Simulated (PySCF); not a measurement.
**BHCl2 (SMILES [H]B(Cl)Cl) at 6 levels**

Aim: a comparison of 6 runs (BCCD(T)/STO-3G, CCSDT(Q)/STO-3G, CCSDT/STO-3G, QCISD(T)/STO-3G, CISD/STO-3G, FCI/STO-3G) of BHCl2. 

Program for the calculation: PySCF 2.14.0.

5 further runs of the same task are left out: 5 set aside as unsound or not needed.

**1. The molecule**

BHCl2 has 4 atoms, charge 0, and is taken as a singlet. SMILES: `[H]B(Cl)Cl`. The B1–Cl3 distance was set to 2.553 Å, away from the relaxed value.

Bond lengths: B1–Cl2 1.701 Å, B1–H4 1.173 Å. Angles: Cl2–B1–H4 119.9°. A long bond or contact: B1–Cl3 2.553 Å.

**2. The energy at BCCD(T)/STO-3G (run 1)**

File input.py:

```python
from pyscf import gto, cc
from pyscf.cc.bccd import bccd_kernel_

mol = gto.Mole()
mol.atom = 'B 0.345842 -0.856143 0.010484; Cl 2.046502 -0.889553 0.021904; Cl -0.893540 1.375320 -0.017490; H -0.259468 -1.861003 0.013074'
mol.basis = 'sto-3g'
mol.verbose = 3
mol.max_memory = 1860
mol.build()

myscf = mol.RHF()
myscf.conv_tol = 1e-10
myscf.kernel()
if not myscf.converged:
    myscf = myscf.newton().run(myscf.mo_coeff, myscf.mo_occ)

mycc = cc.CCSD(myscf, frozen=11).run()
mycc = bccd_kernel_(mycc, diis=True)
e_t = mycc.ccsd_t()
energy = mycc.e_tot + e_t
print('Final energy', energy)
```

The run is started by

```
$ OMP_NUM_THREADS=1 python input.py
```

The log of the run:

```text
converged SCF energy = -934.042664759542
E(CCSD) = -934.1337297703282  E_corr = -0.09106501078616296
BCCD loop starts.

[... 25 lines left out ...]
CCSD converged
[... 25 lines left out ...]
CCSD converged
[... 22 lines left out ...]
CCSD converged
[... 3 lines left out ...]
******** <class 'pyscf.cc.ccsd.CCSD'> ********
CC2 = 0
CCSD nocc = 9, nmo = 13
frozen orbitals 11
max_cycle = 50
direct = 0
conv_tol = 1e-07
conv_tol_normt = 1e-05
diis_space = 6
diis_start_cycle = 0
diis_start_energy_diff = 1e+09
Init E_corr(CCSD) = -0.0970824995043608
cycle = 1  E_corr(CCSD) = -0.0970814533369698  dE = 1.04616739e-06  norm(t1,t2) = 2.5989e-05
cycle = 2  E_corr(CCSD) = -0.0970821367324815  dE = -6.83395512e-07  norm(t1,t2) = 5.67451e-06
cycle = 3  E_corr(CCSD) = -0.0970819989524142  dE = 1.37780067e-07  norm(t1,t2) = 1.76992e-06
cycle = 4  E_corr(CCSD) = -0.0970820629754207  dE = -6.40230065e-08  norm(t1,t2) = 7.39914e-07
CCSD converged
E(CCSD) = -934.1326234940998  E_corr = -0.09708206297542067
BCC iter:    3  E:    -934.132623494100  dE:   -3.542e-07  |t1|:    2.832e-06
CCSD(T) correction = -0.00457867934656506
Final energy -934.1372021734461
```

Run time: 0.84 s. Hardware: 1 thread of Arm Neoverse V2, shared host; peak memory 0.12 GiB.

**3. The energy at CCSDT(Q)/STO-3G (run 2)**

File run.py:

```python
from pyscf import gto, cc

mol = gto.M(
    atom=[
    ('B', (0.345842, -0.856143, 0.010484)),
    ('Cl', (2.046502, -0.889553, 0.021904)),
    ('Cl', (-0.893540, 1.375320, -0.017490)),
    ('H', (-0.259468, -1.861003, 0.013074)),
],
    charge=0,
    verbose=3,
    basis='sto-3g',
    spin=0,
    max_memory=1860,
)

mf = mol.RHF()
mf.conv_tol = 1e-10
mf.kernel()
if not mf.converged:
    mf = mf.newton().run(mf.mo_coeff, mf.mo_occ)

mycc = cc.CCSDT(mf, frozen=11)
mycc.kernel()
e_bracket, e_q = mycc.ccsdt_q()
e_tot = mycc.e_tot + e_q
print(f'total energy: {e_tot:.8f} hartree')
```

The run is started by

```
$ OMP_NUM_THREADS=1 python run.py
```

The log of the run:

```text
converged SCF energy = -934.042664759542
_make_eris_incore_RCCSDT

WARN: A large `blksize` is being used, which may cause large memory consumption
      for storing contraction intermediates. If memory is sufficient, consider using
      `pyscf.cc.rccsdt_highm.RCCSDT` instead.

RCCSDT converged
E(RCCSDT) = -934.1384078173236   E_corr = -0.09574305778155935
E_corr(same-spin) = -0.00940432664675784
E_corr(oppo-spin) = -0.0863387311348015
_make_eris_incore_RCCSDT
total energy: -934.13826984 hartree
```

It took 2.2 s on 1 thread of Arm Neoverse V2, shared host; peak memory 0.12 GiB.

**4. The energy at CCSDT/STO-3G (run 3)**

File run.py:

```python
from pyscf import gto, scf, cc

mol = gto.M(
    atom='''
B        0.345842      -0.856143       0.010484
Cl       2.046502      -0.889553       0.021904
Cl      -0.893540       1.375320      -0.017490
H       -0.259468      -1.861003       0.013074
''',
    max_memory=1860,
    verbose=3,
    charge=0,
    basis='sto-3g',
)

mf = scf.RHF(mol)
mf.conv_tol = 1e-10
mf.kernel()
if not mf.converged:
    mf = mf.newton().run(mf.mo_coeff, mf.mo_occ)

mycc = cc.CCSDT(mf, frozen=11)
mycc.kernel()
e_final = mycc.e_tot
print('E(%s) = %.9f' % ('CCSDT', e_final))
```

The run is started by

```
$ OMP_NUM_THREADS=1 python run.py
```

The log of the run:

```text
converged SCF energy = -934.042664759542
_make_eris_incore_RCCSDT

WARN: A large `blksize` is being used, which may cause large memory consumption
      for storing contraction intermediates. If memory is sufficient, consider using
      `pyscf.cc.rccsdt_highm.RCCSDT` instead.

RCCSDT converged
E(RCCSDT) = -934.1384078173236   E_corr = -0.09574305778155935
E_corr(same-spin) = -0.00940432664675784
E_corr(oppo-spin) = -0.0863387311348015
E(CCSDT) = -934.138407817
```

Wall time 1.2 s (1 thread of Arm Neoverse V2, shared host); peak memory 0.1 GiB.

Runs 4 to 5 aren't shown in full; the table further down has their settings and results.

**5. The energy at FCI/STO-3G (run 6)**

File run.py:

```python
from pyscf import gto, mcscf
from pyscf import fci

mol = gto.Mole()
mol.atom = '''
B      0.653547    -1.617876     0.019812
Cl     3.867328    -1.681012     0.041393
Cl    -1.688546     2.598978    -0.033051
H     -0.490323    -3.516786     0.024706
'''
mol.charge = 0
mol.max_memory = 1860
mol.unit = 'bohr'
mol.spin = 0
mol.verbose = 3
mol.basis = 'sto-3g'
mol.build()

calc0 = mol.RHF()
calc0.conv_tol = 1e-10
calc0.kernel()
if not calc0.converged:
    calc0 = calc0.newton().run(calc0.mo_coeff, calc0.mo_occ)

cas = mcscf.CASCI(calc0, calc0.mo_coeff.shape[-1] - 11, (mol.nelec[0] - 11, mol.nelec[1] - 11))  # full CI above the frozen core
cas.fcisolver = fci.direct_spin0.FCI(mol)  # even spin states alone
cas.kernel()
print('<S^2> = %.4f' % cas.fcisolver.spin_square(cas.ci, cas.ncas, cas.nelecas)[0])
energy = cas.e_tot
print('E = %.10f Eh' % energy)
```

The run is started by

```
$ OMP_NUM_THREADS=1 python run.py
```

The log of the run:

```text
converged SCF energy = -934.042664710686
CASCI E = -934.138202547860  E(CI) = -54.1268568888162  S^2 = 0.0000000
<S^2> = 0.0000
E = -934.1382025479 Eh
```

It took 9.3 s on 1 thread of Arm Neoverse V2, shared host; peak memory 0.23 GiB.

**6. All runs side by side**

```
run            level  energy (Eh)  correlation energy (mEh)  wall time
  1   BCCD(T)/STO-3G  -934.137202                     -94.5     0.84 s
  2  CCSDT(Q)/STO-3G  -934.138270                     -95.6      2.2 s
  3     CCSDT/STO-3G  -934.138408                     -95.7      1.2 s
  4  QCISD(T)/STO-3G  -934.138368                     -95.7     0.56 s
  5      CISD/STO-3G  -934.130206                     -87.5     0.52 s
  6       FCI/STO-3G  -934.138203                     -95.5      9.3 s
```

**7. Outcome**

| quantity | value |
| --- | --- |
| run 6: total energy | -934.13820 Eh |
| run 6: dipole moment (Hartree–Fock density) | 3.99 D |
| run 6: HOMO energy (Hartree–Fock orbitals) | -9.24 eV |
| run 6: LUMO energy (Hartree–Fock orbitals) | 3.00 eV |
| run 6: HOMO–LUMO gap (Hartree–Fock orbitals) | 12.24 eV |
| run 6: correlation energy (11 core orbitals frozen) | -95.5 mEh |

Against full CI in this basis: BCCD(T) +1.0 mEh; CCSDT(Q) -0.1 mEh; CCSDT -0.2 mEh; QCISD(T) -0.2 mEh; CISD +8.0 mEh. In runs 1, 2, 3, 4, 5, 6 the basis is minimal, so the values are rough. All runs together took 15 s, the longest 9.3 s.
